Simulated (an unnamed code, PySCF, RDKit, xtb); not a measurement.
**CH4SSi: from the formula to a structure**

Given the formula CH4SSi and nothing else, which arrangement of the atoms is the most stable in the gas at 298.15 K, and what are its properties?

The funnel: GFN2-xTB relaxations, single points with a density functional, relaxations at r2SCAN-D4/def2-SVP, harmonic vibrations, and a last energy at a higher level. All values are calculated.

4 further runs of the same task are left out: 4 set aside as unsound or not needed.

### 1 Possible bonding patterns

All bonding patterns within simple valence rules are listed by program: one Lewis structure each, at most two rings and one unusual centre or charged pair. O–O, O–halogen and N–halogen bonds and N–N–N chains are not drawn. That gives 22 candidates.

c001 C#[SH]=[SiH2]; c007 C#S[SiH3]; c010 C=[SH]#[SiH]; c012 C1=[SH][SiH2]1; c111 C#[SiH-][SH2+]; c142 [CH][SiH2]S; c197 [SiH2]=CS; c249 [SiH3]C#[SH]; c264 C[Si]#[SH]; c323 [SiH3]C=S; c351 [SiH]CS (triplet); c551 C=[SiH]S; c571 C[SH]=[Si]; c658 C1[SiH]=[SH]1; c738 C[SiH]=S; c786 C=S=[SiH2]; c792 [SiH]CS; c798 [CH][SiH2]S (triplet); c840 CS#[SiH]; c852 C[SH]=[Si] (triplet); c937 C1[SiH2]S1; c979 C=[Si-][SH2+].

Candidates are built by distance geometry, with a force field where one applies, in up to four conformers (letters a to d). 10 starts with atoms placed at random are added, to find patterns that the rules miss.

### 2 Cheap relaxation of all starts

All 32 starts are relaxed the same way. One of them, c658a (enumerated, embedded by distance geometry and MMFF94), in full:

start.xyz

```xyz
7
c658a
C     -1.918300     2.082400    -2.004559
S     -0.619153     2.593950    -3.183705
Si    -0.366705     2.011724    -1.113133
H     -2.371804     1.132066    -2.207732
H     -2.650500     2.858972    -1.703891
H      0.320587     0.724761    -1.143977
H     -0.290145     1.509210    -3.735869
```

On the command line:

```console
$ xtb start.xyz --gfn 2 --opt
```

Standard output, cut to the lines that bear on the results:

```text
* xtb version 6.7.1
[...]
          :  # basis functions                  28          :
[...]
          :  # electrons                        18          :
[...]
          :  Hamiltonian                  GFN2-xTB          :
[...]
          :  net charge                          0          :
          :  unpaired electrons                  0          :
[...]
   *** convergence criteria satisfied after 13 iterations ***
[...]
   *** GEOMETRY OPTIMIZATION CONVERGED AFTER 19 ITERATIONS ***
[...]
   *** convergence criteria satisfied after 3 iterations ***
[...]
         ::                     SUMMARY                     ::
         :::::::::::::::::::::::::::::::::::::::::::::::::::::
         :: total energy              -9.074055149520 Eh    ::
         :: gradient norm              0.000738745885 Eh/a0 ::
         :: HOMO-LUMO gap              2.271986605097 eV    ::
         ::.................................................::
         :: SCC energy                -9.139947731958 Eh    ::
         :: -> isotropic ES            0.007536754470 Eh    ::
         :: -> anisotropic ES         -0.003553205805 Eh    ::
         :: -> anisotropic XC         -0.005752506116 Eh    ::
         :: -> dispersion             -0.004228148213 Eh    ::
         :: repulsion energy           0.065892582438 Eh    ::
         :: add. restraining           0.000000000000 Eh    ::
         :: total charge              -0.000000000000 e     ::
         :::::::::::::::::::::::::::::::::::::::::::::::::::::
[...]
         9        2.0000           -0.3373337              -9.1793 (HOMO)
        10                         -0.2538397              -6.9073 (LUMO)
[...]
     #   Z          covCN         q      C6AA      α(0)
     1   6          3.686    -0.100    22.622     6.809
     2  16          2.085    -0.328   155.351    20.978
     3  14          1.971     0.340   186.755    29.053
     4   1          0.924     0.024     2.671     2.556
     5   1          0.925     0.018     2.766     2.601
     6   1          0.907    -0.095     5.392     3.632
     7   1          0.923     0.141     1.458     1.888
[...]
     #   Z sym  total        # sym  WBO       # sym  WBO       # sym  WBO
 ---------------------------------------------------------------------------
     1   6      3.907 --     2      1.008     5      0.986     4      0.976
                             3      0.903
     2  16      2.049 --     1      1.008     7      0.971
     3  14      1.914 --     6      0.955     1      0.903
     4   1      0.999 --     1      0.976
     5   1      1.000 --     1      0.986
     6   1      0.991 --     3      0.955
     7   1      0.980 --     2      0.971
 ---------------------------------------------------------------------------
[...]
molecular dipole:
                 x           y           z       tot (Debye)
 q only:        0.469      -0.288       1.166
   full:       -0.013      -0.807       0.585       2.532
molecular quadrupole (traceless):
[...]
          | TOTAL ENERGY               -9.074055149520 Eh   |
          | GRADIENT NORM               0.000738745885 Eh/α |
          | HOMO-LUMO GAP               2.271986605097 eV   |
           -------------------------------------------------
[...]
```

### 3 The minima found

32 of the 32 relaxations converged; 9 ended on a minimum already found. 23 distinct structures remain, the lowest 22 here:

| label | start | SMILES after | spin | energy (kcal/mol) | note |
| --- | --- | --- | --- | --- | --- |
| c738a | drawn | C[SiH]=S | singlet | 0.0 |  |
| c937a | drawn | C1[SiH2]S1 | singlet | 22.5 |  |
| c264a | drawn and random | [CH3][Si][SH] ‡ | singlet | 31.9 |  |
| c840a | drawn | [CH3][S][SiH] ‡ | singlet | 36.3 |  |
| c551a | drawn and random | C=[SiH]S | singlet | 39.0 |  |
| c851 | random | [SiH3]C=S | singlet | 43.2 |  |
| c323a | drawn | [SiH3]C=S | singlet | 43.5 |  |
| c197a | drawn | [SiH2]=CS | singlet | 57.2 |  |
| c012a | drawn | [SiH2]=CS | singlet | 57.7 | bonds changed |
| c001a | drawn | [SiH]CS | singlet | 61.0 | bonds changed |
| c944 | random | [SiH]CS | singlet | 61.0 |  |
| c792a | drawn and random | [SiH]CS | singlet | 61.9 |  |
| c142a | drawn | [CH]1[SiH2][SH]1 ‡ | singlet | 64.7 | bonds changed |
| c786a | drawn | [CH2][S][SiH2] ‡ | singlet | 65.0 |  |
| c007a | drawn | C#S[SiH3] | singlet | 72.7 |  |
| c979a | drawn | [CH3][Si].[SH] ‡ | singlet | 78.3 | fell apart |
| c656 | random and drawn | [SiH3]C#[SH] | singlet | 84.8 |  |
| c571a | drawn | [CH3][SH][Si] ‡ | singlet | 97.5 |  |
| c272 | random and drawn | [CH2][SiH].[SH] ‡ | singlet | 98.3 | loosely bound |
| c351a | drawn | [SiH]CS | triplet | 105.8 |  |
| c798a | drawn | [CH][SiH2]S | triplet | 108.2 |  |
| c852a | drawn | CS.[Si] | triplet | 108.3 | fell apart |

‡ marks the bonded skeleton alone, with all bonds drawn single: no Lewis structure was assigned that passes a check against the bond lengths.

GFN2-xTB has no spin polarisation, so it can't rank spin states and is rough for open shells.

### 4 Single points on the low minima

A choice of the minima (the low ones first, few conformers of a pattern, up to a cap) and the lowest that fell apart get a single point at r2SCAN-D4/def2-SVP on the tight-binding geometry, and one at HF/STO-3G for comparison. The lowest singlets are also tried as triplets at the same geometry (label ending in t). The first, c738a:

input.yaml

```yaml
crystal:
  periodic: [false, false, false]
  atoms:
    - {symbol: C, position_ang: [-1.869991, 2.308377, -2.218636]}
    - {symbol: S, position_ang: [0.218866, -0.085689, -0.860946]}
    - {symbol: Si, position_ang: [-0.235090, 1.362236, -2.139546]}
    - {symbol: H, position_ang: [-2.531542, 2.012814, -1.407999]}
    - {symbol: H, position_ang: [-1.714782, 3.383637, -2.147085]}
    - {symbol: H, position_ang: [-2.390163, 2.116014, -3.155396]}
    - {symbol: H, position_ang: [0.640758, 1.872843, -3.185619]}
basis:
  gaussian: {orbitals: def2-SVP}
hamiltonian: {xc: {name: r2SCAN}, dispersion: d4}
scf: {lower_state_search: "off"}
```

On the command line:

```console
$ dft run input.yaml --threads 1 --pin off --max-ram 2610MiB --events-out events.jsonl --progress --plain --runs-dir runs
```

Standard output, cut to the lines that bear on the results:

```text
Warning: RAYON_NUM_THREADS=1 ignored (pool sized by the plan → 1); use --threads N
Functional definition: r2SCAN
  name "r2SCAN"
[...]
791 factors; their error is unknown
[...]
mean field -19806.84482665 eV, -727.8881218177 hartree, gradient 2.1e-6 eV, S^2 0.000000; 0 other end points of the search recorded, 0 dependent functions left out
reference -19806.84483466 eV, -727.8881221122 hartree; 20, 20 occupied and 50, 50 virtual orbitals, 791 factors
Total energy: -19806.87741522 eV, -727.8893194255 hartree
Checks for a lower state left out: stability, starts, cluster_reference, orbital_swaps, neighbouring_geometries, increment
```

It took 1.9 s on 1 thread of Arm Neoverse V2, shared host.

Relative energies in kcal/mol, each column from its lowest structure that stays in one piece:

| label | SMILES | spin | GFN2-xTB | HF/STO-3G | r2SCAN-D4/def2-SVP |
| --- | --- | --- | --- | --- | --- |
| c738a | C[SiH]=S | singlet | 0.0 | 6.9 | 0.0 |
| c937a | C1[SiH2]S1 | singlet | 22.5 | 3.2 | 18.0 |
| c264a | [CH3][Si][SH] ‡ | singlet | 31.9 | 0.0 | 18.1 |
| c840a | [CH3][S][SiH] ‡ | singlet | 36.3 | 9.6 | 30.2 |
| c551a | C=[SiH]S | singlet | 39.0 | 44.9 | 32.0 |
| c264at | [CH3][Si][SH] ‡ | triplet | – | – | 58.2 |
| c738at | C[SiH]=S | triplet | – | – | 64.7 |
| c979a | [CH3][Si].[SH] ‡ | singlet | 78.3 | 136.6 | 97.5 |
| c937at | C1[SiH2]S1 | triplet | – | – | 127.1 |

‡ marks the bonded skeleton alone, with all bonds drawn single: no Lewis structure was assigned that passes a check against the bond lengths.

### 5 Refinement at r2SCAN-D4/def2-SVP

3 candidates are relaxed at r2SCAN-D4/def2-SVP (chosen among the lowest in one piece). The first, c738a:

Changes to input.yaml since step 4:

```diff
@@ -1 +1,4 @@
+basis:
+  gaussian:
+    orbitals: def2-SVP
 crystal:
@@ -10,5 +13,10 @@
     - {symbol: H, position_ang: [0.640758, 1.872843, -3.185619]}
-basis:
-  gaussian: {orbitals: def2-SVP}
-hamiltonian: {xc: {name: r2SCAN}, dispersion: d4}
-scf: {lower_state_search: "off"}
+magnetization:
+  spin_polarized: false
+hamiltonian:
+  xc: r2scan
+  dispersion: d4
+scf:
+  lower_state_search: "off"
+relax:
+  f_tol: 0.003
```

On the command line:

```console
$ dft run input.yaml --threads 1 --pin off --max-ram 2610MiB --events-out events.jsonl --progress --plain --runs-dir runs
```

Standard output, cut to the lines that bear on the results:

```text
Warning: RAYON_NUM_THREADS=1 ignored (pool sized by the plan → 1); use --threads N
[...]
[... 2 set-up lines as earlier in the session ...]
[...]
791 factors; their error is unknown
[...]
mean field -19806.84482654 eV, -727.8881218136 hartree, gradient 2.9e-6 eV, S^2 0.000000; 0 other end points of the search recorded, 0 dependent functions left out
[...]
reference -19806.84483455 eV, -727.8881221081 hartree; 20, 20 occupied and 50, 50 virtual orbitals, 791 factors
relax step   1: F+E_penalty+E_count = -19806.87740709 eV  Δ(F+E_penalty+E_count) = +0.000e0 eV  max|allowed force component| = 9.365e-1 eV/Å  Δτ_max = 0.0000 Å  (15 SCF iters, accepted)
[...]
relax step   3: F+E_penalty+E_count = -19806.92772476 eV  Δ(F+E_penalty+E_count) = -5.246e-3 eV  max|allowed force component| = 5.562e-2 eV/Å  Δτ_max = 0.0206 Å  (21 SCF iters, accepted)
[...]
relax step   9: F+E_penalty+E_count = -19806.92825422 eV  Δ(F+E_penalty+E_count) = -1.524e-6 eV  max|allowed force component| = 2.721e-4 eV/Å  Δτ_max = 0.0032 Å  (12 SCF iters, accepted)
Total energy: -19806.92826224 eV, -727.8911880192 hartree
Atom 0 at    -1.876708     2.298491    -2.204244 Å, force     0.000010    -0.000146     0.000070 eV/Å
Atom 1 at     0.232709    -0.031731    -0.852991 Å, force     0.000108    -0.000133     0.000001 eV/Å
Atom 2 at    -0.267287     1.363648    -2.131189 Å, force    -0.000189     0.000272     0.000092 eV/Å
Atom 3 at    -2.566102     1.974318    -1.412022 Å, force     0.000205     0.000036    -0.000193 eV/Å
Atom 4 at    -1.688262     3.381177    -2.102943 Å, force    -0.000132    -0.000058    -0.000101 eV/Å
Atom 5 at    -2.354978     2.148577    -3.187487 Å, force    -0.000065     0.000166     0.000105 eV/Å
Atom 6 at     0.638683     1.835752    -3.224352 Å, force     0.000064    -0.000137     0.000026 eV/Å
Dipole moment:    -0.346737     0.528937    -0.387911 e Å
Checks for a lower state left out: stability, starts, cluster_reference, orbital_swaps, neighbouring_geometries, increment
```

Wall time 20 s (1 thread of Arm Neoverse V2, shared host).

Energy change by step (eV): 0.0000, -0.0451, -0.0503, -0.0506, -0.0508, -0.0508, -0.0508, -0.0508, -0.0508.

After the run. Bond lengths: C1–Si3 1.863 Å, S2–Si3 1.957 Å, C1–H4 1.099 Å, C1–H5 1.104 Å, C1–H6 1.104 Å, Si3–H7 1.496 Å. Angles: C1–Si3–S2 127.2°, C1–Si3–H7 109.6°, S2–Si3–H7 123.2°, Si3–C1–H4 111.4°, Si3–C1–H5 110.0°, Si3–C1–H6 110.0°, H4–C1–H5 109.3°, H4–C1–H6 109.3°, H5–C1–H6 106.8°.

### 6 The relaxed candidates

| label | spin | r2SCAN-D4/def2-SVP (kcal/mol) | r2SCAN-D4/def2-SVP, relaxed (kcal/mol) | time |
| --- | --- | --- | --- | --- |
| c738a | singlet | 0.0 | 0.0 | 20 s |
| c937a | singlet | 18.0 | 17.6 | 14 s |
| c264a | singlet | 18.1 | 18.5 | 18 s |

c738a: Bond lengths: C1–Si3 1.863 Å, S2–Si3 1.957 Å, C1–H4 1.099 Å, C1–H5 1.104 Å, C1–H6 1.104 Å, Si3–H7 1.496 Å. Angles: C1–Si3–S2 127.2°, C1–Si3–H7 109.6°, S2–Si3–H7 123.2°, Si3–C1–H4 111.4°, Si3–C1–H5 110.0°, Si3–C1–H6 110.0°, H4–C1–H5 109.3°, H4–C1–H6 109.3°, H5–C1–H6 106.8°.

c937a: Bond lengths: C1–S2 1.883 Å, C1–Si3 1.851 Å, S2–Si3 2.107 Å, C1–H4 1.098 Å, C1–H5 1.098 Å, Si3–H6 1.485 Å, Si3–H7 1.485 Å. Some angles: C1–S2–Si3 55.0°, S2–C1–Si3 68.7°, C1–Si3–S2 56.4°, S2–C1–H4 113.1°, S2–C1–H5 113.1°, Si3–C1–H4 120.2°, Si3–C1–H5 120.2°, C1–Si3–H6 119.0°, C1–Si3–H7 119.0°, S2–Si3–H6 118.9°.

c264a: Bond lengths: C1–Si3 1.915 Å, S2–Si3 2.155 Å, C1–H4 1.102 Å, C1–H5 1.105 Å, C1–H6 1.105 Å, S2–H7 1.359 Å. Angles: C1–Si3–S2 99.3°, Si3–C1–H4 111.5°, Si3–C1–H5 110.9°, Si3–C1–H6 111.1°, Si3–S2–H7 101.6°, H4–C1–H5 108.0°, H4–C1–H6 108.0°, H5–C1–H6 107.2°.

### 7 Vibrations and thermal terms

The lowest few in one piece go on as finalists. Harmonic vibrations at r2SCAN-D4/def2-SVP test each finalist and give the zero-point energy and the thermal terms. The first, c738a:

input.yaml

```yaml
crystal:
  periodic: [false, false, false]
  atoms:
    - {symbol: C, position_ang: [-1.876708, 2.298491, -2.204244]}
    - {symbol: S, position_ang: [0.232709, -0.031731, -0.852991]}
    - {symbol: Si, position_ang: [-0.267287, 1.363648, -2.131189]}
    - {symbol: H, position_ang: [-2.566102, 1.974318, -1.412022]}
    - {symbol: H, position_ang: [-1.688262, 3.381177, -2.102943]}
    - {symbol: H, position_ang: [-2.354978, 2.148577, -3.187487]}
    - {symbol: H, position_ang: [0.638683, 1.835752, -3.224352]}
basis:
  gaussian:
    orbitals: def2-SVP
hamiltonian:
  xc: {name: r2SCAN}
  dispersion: d4
scf:
  lower_state_search: "off"
phonons: {}
```

On the command line:

```console
$ dft run input.yaml --threads 1 --pin off --max-ram 2610MiB --events-out events.jsonl --progress --plain --runs-dir runs
```

Standard output, cut to the lines that bear on the results:

```text
Warning: RAYON_NUM_THREADS=1 ignored (pool sized by the plan → 1); use --threads N
[... 2 set-up lines as earlier in the session ...]
[...]
791 factors; their error is unknown
[...]
mean field -19806.89557494 eV, -727.8899867831 hartree, gradient 2.8e-6 eV, S^2 0.000000; 0 other end points of the search recorded, 0 dependent functions left out
[...]
reference -19806.89558296 eV, -727.8899870779 hartree; 20, 20 occupied and 50, 50 virtual orbitals, 791 factors
[...]
791 factors; their error is unknown
mean field -19806.89544400 eV, -727.8899819710 hartree, gradient 2.5e-6 eV, S^2 0.000000; 0 other end points of the search recorded, 0 dependent functions left out
[...]
reference -19806.89545202 eV, -727.8899822659 hartree; 20, 20 occupied and 50, 50 virtual orbitals, 791 factors
[...]
791 factors; their error is unknown
[...]
Total energy: -19806.92826048 eV, -727.8911879545 hartree
Atom 0 at    -1.876708     2.298491    -2.204244 Å, force     0.000050    -0.000122     0.000099 eV/Å
Atom 1 at     0.232709    -0.031731    -0.852991 Å, force     0.000111    -0.000155     0.000057 eV/Å
Atom 2 at    -0.267287     1.363648    -2.131189 Å, force    -0.000217     0.000292     0.000009 eV/Å
Atom 3 at    -2.566102     1.974318    -1.412022 Å, force     0.000189     0.000022    -0.000189 eV/Å
Atom 4 at    -1.688262     3.381177    -2.102943 Å, force    -0.000141    -0.000073    -0.000096 eV/Å
Atom 5 at    -2.354978     2.148577    -3.187487 Å, force    -0.000067     0.000166     0.000097 eV/Å
Atom 6 at     0.638683     1.835752    -3.224352 Å, force     0.000074    -0.000131     0.000024 eV/Å
Dipole moment:    -0.346736     0.528936    -0.387911 e Å
Vibrations: 105.71 219.73 455.24 611.45 713.93 730.65 795.53 939.69 1240.43 1409.14 1416.47 2198.22 3028.33 3123.01 3170.34 cm⁻¹, zero-point energy 1.249628 eV
Checks for a lower state left out: stability, starts, cluster_reference, orbital_swaps, neighbouring_geometries, increment
```

Wall time 76 s (1 thread of Arm Neoverse V2, shared host).

### 8 Zero-point energy and free-energy terms

At 298.15 K and 1 atm, ideal gas, rigid rotor and harmonic oscillator:

| label | SMILES | spin | point group | lowest mode (cm⁻¹) | zero-point (kcal/mol) | G − E (kcal/mol) |
| --- | --- | --- | --- | --- | --- | --- |
| c738a | C[SiH]=S | singlet | Cs | 106 | 28.8 | 11.4 |
| c937a | C1[SiH2]S1 | singlet | Cs | 501 | 28.0 | 11.3 |
| c264a | [CH3][Si][SH] ‡ | singlet | Cs | 73 | 28.4 | 10.6 |

‡ marks the bonded skeleton alone, with all bonds drawn single: no Lewis structure was assigned that passes a check against the bond lengths.

### 9 Last filter: a higher level

Each finalist gets a single point at CCSD(T)/def2-TZVP.

c738a, CCSD(T)/def2-TZVP:

input.yaml

```yaml
crystal:
  periodic: [false, false, false]
  atoms:
    - symbol: C
      position_ang: [-1.876708, 2.298491, -2.204244]
    - symbol: S
      position_ang: [0.232709, -0.031731, -0.852991]
    - symbol: Si
      position_ang: [-0.267287, 1.363648, -2.131189]
    - symbol: H
      position_ang: [-2.566102, 1.974318, -1.412022]
    - symbol: H
      position_ang: [-1.688262, 3.381177, -2.102943]
    - symbol: H
      position_ang: [-2.354978, 2.148577, -3.187487]
    - symbol: H
      position_ang: [0.638683, 1.835752, -3.224352]
basis:
  gaussian:
    orbitals: def2-TZVP
correlation:
  method: ccsd_t
  frozen_orbitals: {H: 0, Si: 5, S: 5, C: 1}
```

On the command line:

```console
$ dft run input.yaml --threads 1 --pin off --max-ram 2610MiB --events-out events.jsonl --progress --plain --runs-dir runs
```

Standard output, cut to the lines that bear on the results:

```text
Warning: RAYON_NUM_THREADS=1 ignored (pool sized by the plan → 1); use --threads N
Functional definition: HF
  name "HF"
[...]
833 factors; integrals over basis functions are off by at most 1.2e-3 eV
[...]
mean field -19774.96610888 eV, -726.7166005481 hartree, gradient 3.2e-6 eV, S^2 0.000000; 0 other end points of the search recorded, 0 dependent functions left out
11 core orbitals not correlated: weight in the atoms' cores, before any rotation towards them, 1.000 or more for the frozen orbitals, at most 0.000 for the correlated occupied ones
reference -19774.96610888 eV, -726.7166005481 hartree; 9, 9 occupied and 109, 109 virtual orbitals, 833 factors
second order -12.17038423 eV of doubles, -0.00000000 eV of singles
cycle   1  -12.86661608 eV  change   -7.0e-1 eV  update   8.9e-2
[...]
cycle  10  -13.28917785 eV  change    1.0e-5 eV  update   9.8e-6
perturbative correction -0.62030952 eV, -0.0227959545 hartree
Total energy: -19788.87559625 eV, -727.2277647807 hartree
```

It took 15 s on 1 thread of Arm Neoverse V2, shared host; peak memory 0.59 GiB.

### 10 c937a at CCSD(T)/def2-TZVP

input.yaml

```yaml
crystal:
  periodic: [false, false, false]
  atoms:
    - {symbol: C, position_ang: [-1.763067, 2.558284, -2.094682]}
    - {symbol: S, position_ang: [-1.746612, 1.628397, -3.731461]}
    - {symbol: Si, position_ang: [-0.485132, 1.218793, -2.094538]}
    - {symbol: H, position_ang: [-2.698401, 2.428172, -1.535293]}
    - {symbol: H, position_ang: [-1.460833, 3.608791, -2.193592]}
    - {symbol: H, position_ang: [-0.726303, -0.006456, -1.290780]}
    - {symbol: H, position_ang: [0.949523, 1.592300, -2.182197]}
basis:
  gaussian: {orbitals: def2-TZVP}
total_charge: 0
correlation: {method: ccsd_t, frozen_orbitals: {H: 0, Si: 5, S: 5, C: 1}}
```

On the command line:

```console
$ dft run input.yaml --threads 1 --pin off --max-ram 2610MiB --events-out events.jsonl --progress --plain --runs-dir runs
```

Standard output, cut to the lines that bear on the results:

```text
Warning: RAYON_NUM_THREADS=1 ignored (pool sized by the plan → 1); use --threads N
[... 2 set-up lines as earlier in the session ...]
[...]
836 factors; integrals over basis functions are off by at most 1.2e-3 eV
[...]
mean field -19774.15983112 eV, -726.6869703866 hartree, gradient 2.5e-6 eV, S^2 0.000000; 0 other end points of the search recorded, 0 dependent functions left out
11 core orbitals not correlated: weight in the atoms' cores, before any rotation towards them, 1.000 or more for the frozen orbitals, at most 0.000 for the correlated occupied ones
reference -19774.15983112 eV, -726.6869703866 hartree; 9, 9 occupied and 109, 109 virtual orbitals, 836 factors
second order -12.27289651 eV of doubles, -0.00000000 eV of singles
cycle   1  -12.92626318 eV  change   -6.5e-1 eV  update   8.5e-2
[...]
cycle   9  -13.37541315 eV  change    4.2e-6 eV  update   1.3e-5
perturbative correction -0.62828687 eV, -0.0230891165 hartree
Total energy: -19788.16353114 eV, -727.2015968702 hartree
```

Run time: 15 s. Hardware: 1 thread of Arm Neoverse V2, shared host; peak memory 0.59 GiB.

For c264a the log finds that unrestricted Hartree-Fock orbitals lie lower, a sign to watch the closed-shell reference there.

(Part 1 of 2 ends here.)
